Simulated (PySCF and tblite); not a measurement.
Results of a calculation; reference values are marked as such.
Molecule: C₄H₇FO, numbered as in [F:1][C@@H:2]1[CH2:3][CH2:4][O:5][CH2:6]1.

The ring 2–3–4–5–6 is held at Altona–Sundaralingam phase angles P (ν_j = ν_max cos(P + 144°(j − 2)), ν_j about the bond from ring atom j to j + 1, counted from 0) and the rest relaxed at GFN2-xTB. Energies: PBE0/pcSseg-1 + D3(BJ), IEF-PCM chloroform. (tblite 0.8, PySCF 2.14.)

GFN2-xTB profile:

(phase angle P °, kcal/mol): (0, 0.00), (18, 0.21), (36, 0.61), (54, 1.00), (72, 1.27), (90, 1.41), (108, 1.43), (126, 1.32), (144, 1.10), (162, 0.83), (180, 0.66), (198, 0.80), (216, 1.20), (234, 1.58), (252, 1.78), (270, 1.76), (288, 1.51), (306, 1.09), (324, 0.56), (342, 0.13)

(1) Give the DFT energy and dipole along the phase angle P.

(2) How free is the pseudorotation?

Results:

(1) 
```
phase angle P °  E kcal/mol  dipole D  amplitude °
              0        0.61      1.39           40
             36        1.85      1.32           39
             72        2.35      1.50           36
            108        2.36      1.72           34
            144        1.96      2.05           36
            180        1.02      2.55           39
            216        0.94      2.82           35
            252        1.11      2.79           30
            288        0.55      2.58           31
            324        0.00      2.05           36
```

(2) The sampled points span 2.36 kcal/mol, from P = 324° to P = 108°; RT at 298 K is 0.59 kcal/mol, so it is hindered but fast.

Timing: the run behind this (13 atoms in its input) took 3 min of wall time on one thread of Arm Neoverse V1, with a peak memory of 0.81 GiB. The host was shared with other jobs.
